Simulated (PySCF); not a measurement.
# C3H4F2 (SMILES C/C(F)=C\F) at 5 levels

Aim: a comparison of 5 runs (r2SCAN/STO-3G, PBE0/def2-SVP, PBE/def2-TZVP, CCSD(T)/def2-SVP, CCSD(T)/pcseg-1) of C3H4F2. Input form: a Python script.

Program for the calculation: PySCF 2.14.0.

### Step 1. Starting point

The species is C3H4F2 (9 atoms), meant as a singlet with charge 0. As SMILES, `C/C(F)=C\F`. The coordinates come from a PBE0-D4/def2-TZVP relaxation.

Bond lengths: C1–C2 1.476 Å, C2–F3 1.346 Å, C2–C4 1.323 Å, C4–F5 1.339 Å, C1–H6 1.089 Å, C1–H7 1.093 Å, C1–H8 1.093 Å, C4–H9 1.082 Å. Some angles: C1–C2–F3 114.4°, C1–C2–C4 128.4°, F3–C2–C4 117.1°, C2–C4–F5 120.9°, C2–C1–H6 110.3°, C2–C1–H7 110.4°, C2–C1–H8 110.3°, C2–C4–H9 124.5°, F5–C4–H9 114.6°, H6–C1–H7 109.0°.

### Step 2. Energy and gradient at r2SCAN/STO-3G (run 1)

File start.xyz:

```xyz
9

C     -0.083600    -0.905600    -0.707100
C      0.463600     0.193800     0.110900
F      1.803900     0.306600     0.067200
C     -0.190800     1.061800     0.864700
F     -1.525900     1.018200     0.962800
H     -1.168900    -0.934100    -0.623300
H      0.324300    -1.864700    -0.376800
H      0.189000    -0.770100    -1.757300
H      0.276900     1.847900     1.441900
```

File calc.py:

```python
from pyscf import gto, dft

mol = gto.Mole()
mol.atom = 'start.xyz'
mol.charge = 0
mol.verbose = 4
mol.max_memory = 1860
mol.basis = 'sto-3g'
mol.spin = 0
mol.build()

mf = dft.RKS(mol)
mf.xc = 'r2scan'
mf.conv_tol = 1e-10
mf.grids.level = 5
mf.kernel()
if not mf.converged:
    mf = mf.newton().run(mf.mo_coeff, mf.mo_occ)

e_final = mf.e_tot
print('E(%s) = %.9f' % ('R2SCAN', e_final))
grad = mf.nuc_grad_method().kernel()
mf.analyze()
```

The run is started by

```
$ OMP_NUM_THREADS=1 python calc.py
```

Output:

```text
PySCF version 2.14.0

[... 80 lines left out ...]
converged SCF energy = -311.942874700844
[... 18 lines left out ...]
Two-electron Coulomb Energy =          328.956637119667334
[... 6 lines left out ...]
MO #4   energy= -9.88781088621723  occ= 2
[... 4 lines left out ...]
MO #9   energy= -0.623341917427088 occ= 2
[... 4 lines left out ...]
MO #14  energy= -0.332551222407227 occ= 2
[... 4 lines left out ...]
MO #19  energy= -0.154507819575962 occ= 2
[... 4 lines left out ...]
MO #24  energy= 0.383209300347831  occ= 0
[... 4 lines left out ...]
MO #29  energy= 0.718812430849092  occ= 0
[... 41 lines left out ...]
Dipole moment(X, Y, Z, Debye): -0.06584, -0.30791, -0.23788
```

It took 23 s on 1 thread of Intel Xeon at 2.70GHz, shared host; peak memory 0.37 GiB.

### Step 3. Energy and forces at PBE0/def2-SVP (run 2)

File job.py:

```python
# CC(F)=CF
from pyscf import gto, dft

system = gto.Mole()
system.atom = [
    ('C', (-0.083600, -0.905600, -0.707100)),
    ('C', (0.463600, 0.193800, 0.110900)),
    ('F', (1.803900, 0.306600, 0.067200)),
    ('C', (-0.190800, 1.061800, 0.864700)),
    ('F', (-1.525900, 1.018200, 0.962800)),
    ('H', (-1.168900, -0.934100, -0.623300)),
    ('H', (0.324300, -1.864700, -0.376800)),
    ('H', (0.189000, -0.770100, -1.757300)),
    ('H', (0.276900, 1.847900, 1.441900)),
]
system.verbose = 3
system.basis = 'def2-svp'
system.max_memory = 1860
system.build()

mf = dft.RKS(system)
mf.xc = 'pbe0'
mf.grids.level = 5
mf.conv_tol = 1e-10
mf.kernel()
if not mf.converged:
    mf = mf.newton().run(mf.mo_coeff, mf.mo_occ)

e_final = mf.e_tot
print(f'total energy: {e_final:.8f} hartree')
grad = mf.nuc_grad_method().kernel()
mf.analyze()
```

The run is started by

```
$ OMP_NUM_THREADS=1 python job.py
```

Output:

```text
converged SCF energy = -315.805366287058
[... 11 lines left out ...]
MO #2   energy= -24.7823587586964  occ= 2
[... 10 lines left out ...]
MO #13  energy= -0.50371143824238  occ= 2
[... 10 lines left out ...]
MO #24  energy= 0.126636278257338  occ= 0
[... 10 lines left out ...]
MO #35  energy= 0.537042411692403  occ= 0
[... 10 lines left out ...]
MO #46  energy= 1.12027401681565   occ= 0
[... 10 lines left out ...]
MO #57  energy= 1.6273804032866    occ= 0
[... 10 lines left out ...]
MO #68  energy= 2.11475636518212   occ= 0
[... 10 lines left out ...]
MO #79  energy= 2.92125706587341   occ= 0
[... 10 lines left out ...]
MO #90  energy= 3.91199190258542   occ= 0
[... 10 lines left out ...]
Dipole moment(X, Y, Z, Debye): -0.09915, -0.53004, -0.41072
```

It took 55 s on 1 thread of Intel Xeon at 2.70GHz, shared host; peak memory 0.89 GiB.

Runs 3 to 4 aren't shown in full; the table further down has their settings and results.

### Step 4. The energy at CCSD(T)/pcseg-1 (run 5)

File input.py:

```python
from pyscf import gto, cc

molecule = gto.M(
    atom='''
C     -0.083600    -0.905600    -0.707100
C      0.463600     0.193800     0.110900
F      1.803900     0.306600     0.067200
C     -0.190800     1.061800     0.864700
F     -1.525900     1.018200     0.962800
H     -1.168900    -0.934100    -0.623300
H      0.324300    -1.864700    -0.376800
H      0.189000    -0.770100    -1.757300
H      0.276900     1.847900     1.441900
''',
    basis='pcseg-1',
    max_memory=1860,
    verbose=4,
    charge=0,
)

myscf = molecule.RHF()
myscf.conv_tol = 1e-10
myscf.kernel()
if not myscf.converged:
    myscf = myscf.newton().run(myscf.mo_coeff, myscf.mo_occ)

mycc = cc.CCSD(myscf, frozen=5)
mycc.kernel()
e_t = mycc.ccsd_t()
e_tot = mycc.e_tot + e_t
print('Final energy', e_tot)
myscf.analyze()
```

The run is started by

```
$ OMP_NUM_THREADS=1 python input.py
```

Output:

```text
PySCF version 2.14.0

[... 95 lines left out ...]
Final energy -315.4991613915452
[... 14 lines left out ...]
MO #6   energy= -1.64728591278323  occ= 2
[... 11 lines left out ...]
MO #18  energy= -0.574203941996552 occ= 2
[... 11 lines left out ...]
MO #30  energy= 0.562588576451291  occ= 0
[... 11 lines left out ...]
MO #42  energy= 0.927170300766524  occ= 0
[... 11 lines left out ...]
MO #54  energy= 1.78710244355161   occ= 0
[... 11 lines left out ...]
MO #66  energy= 2.39126215936569   occ= 0
[... 11 lines left out ...]
MO #78  energy= 2.95027026253093   occ= 0
[... 11 lines left out ...]
MO #90  energy= 3.92706894003618   occ= 0
[... 102 lines left out ...]
Dipole moment(X, Y, Z, Debye): -0.11833, -0.56232, -0.43452
```

It took 59 s on 1 thread of Intel Xeon at 2.70GHz, shared host; peak memory 0.56 GiB.

### Step 5. The series

| run | level | task | integration grid | energy (Eh) | dipole moment (D) of the reference | HOMO energy (eV) | LUMO energy (eV) | wall time |
| --- | --- | --- | --- | --- | --- | --- | --- | --- |
| 1 | r2SCAN/STO-3G | gradient | 5 | -311.942875 | 0.39 | -2.39 | 3.29 | 23 s |
| 2 | PBE0/def2-SVP | gradient | 5 | -315.805366 | 0.68 | -7.02 | 0.77 | 55 s |
| 3 | PBE/def2-TZVP | gradient | 5 | -316.167198 | 0.69 | -5.81 | -0.44 | 2.6 min |
| 4 | CCSD(T)/def2-SVP | energy | – | -315.349264 | 0.70 | -10.11 | 4.74 | 57 s |
| 5 | CCSD(T)/pcseg-1 | energy | – | -315.499161 | 0.72 | -10.16 | 4.48 | 59 s |

### Step 6. Outcome

| quantity | value |
| --- | --- |
| run 5: total energy | -315.49916 Eh |
| run 5: dipole moment (Hartree–Fock density) | 0.72 D |
| run 5: HOMO energy (Hartree–Fock orbitals) | -10.16 eV |
| run 5: LUMO energy (Hartree–Fock orbitals) | 4.48 eV |
| run 5: HOMO–LUMO gap (Hartree–Fock orbitals) | 14.64 eV |
| run 5: correlation energy (5 core orbitals frozen) | -819.6 mEh |
| run 5: (T) correction | -21.02 mEh |
| run 5: T1 diagnostic | 0.012 |

What this shows: Over runs 1, 2, 3 the dipole moment (its size) runs from 0.39 D (r2SCAN/STO-3G) to 0.69 D (PBE/def2-TZVP). The two ends differ in method and basis. Over runs 1, 2, 3 the HOMO–LUMO gap runs from 5.36 eV (PBE/def2-TZVP) to 7.79 eV (PBE0/def2-SVP). Totals of different functionals can't be ranked against each other. In run 1 the basis is minimal, so the values are rough. All runs together took 5.9 min, the longest 2.6 min.
